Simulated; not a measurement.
A made-up structure of C$_{3}$H$_{4}$N (charge -1), singlet:

C1  (-0.064, 1.303, -0.302)
C2  (-0.130, 0.120, 0.579)
C3  (0.145, -1.105, 0.504)
N4  (0.485, -2.343, 0.574)
H5  (0.366, 1.107, -1.304)
H6  (1.290, -2.675, 1.105)
H7  (-1.055, 1.749, -0.473)
H8  (-0.285, -2.945, 0.285)
(Å)

It is relaxed with PBE-D4/def2-SVPD and then PBE0-D4/def2-TZVPD. Atoms count as bonded within 1.22 times the sum of their covalent radii (H–H: 0.88 Å). The end point is not checked to be a true minimum.

Does its bonding change? (A judgement: the text doesn't fix the answer.)

By the calculation: No: no bond forms or breaks.

Where it ends: The first stage lowers the energy by 1.52 eV in 18 steps. It ends as C₃H₄N ([CH2][C][C][NH2]), total charge -1:
C1  (-0.120, 1.112, -0.392)
C2  (-0.190, -0.217, -0.228)
C3  (-0.345, -1.485, -0.137)
N4  (0.515, -2.384, 0.527)
H5  (0.417, 1.570, -1.226)
H6  (1.056, -1.981, 1.293)
H7  (-0.622, 1.810, 0.281)
H8  (0.041, -3.213, 0.849)
(Å)

Labels in which every atom is bracketed show which atoms are joined, not bond orders.

For scale, one of the runs: PBE0-D4/def2-TZVPD relaxation, 184 basis functions, launched by `dft run in.yaml --threads 2 --pin off --events-out ev --progress --plain --max-ram 4352MiB`. Hardware: 2 CPU threads of an Arm Neoverse V1, shared host. Wall time about 49 s.
